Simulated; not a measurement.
Process, species as SMILES: Cl[CH2] (CH2Cl) -> Cl[CH2-] (an electron is taken up)

Wanted: adiabatic electron affinity (electronic), in eV. Positive where the reaction releases energy. Set-up: UHF or UKS for open shells; 6-31G* and kin with 6d, 5d where marked; no spin-orbit coupling; dispersion terms only where a functional's name holds one; non-relativistic. First-principles rows: single points at B3LYP-D3(BJ) geometries. Anions need diffuse functions, which STO-3G, LANL2DZ, def2-SVP, cc-pVDZ and Pople sets without + lack.

| species | coefficient | E at HF/6-31G*, Eh | E at wB97X-V/def2-TZVPD, Eh |
|---|---|---|---|
| [CH2]Cl (CH2Cl) | +1 | -498.46059 | -499.38849 |
| [CH2-]Cl | -1 | -498.42484 | -499.40785 |

 1 Eh = 27.2114 eV.

Question: Compute it at each level from the table.

Answer: 
- HF/6-31G*: the sum of coefficient times E is -0.03575 Eh, or -0.973 eV. Result: -0.97 eV.
- wB97X-V/def2-TZVPD: the sum of coefficient times E is 0.01936 Eh, or 0.527 eV. Result: 0.53 eV.
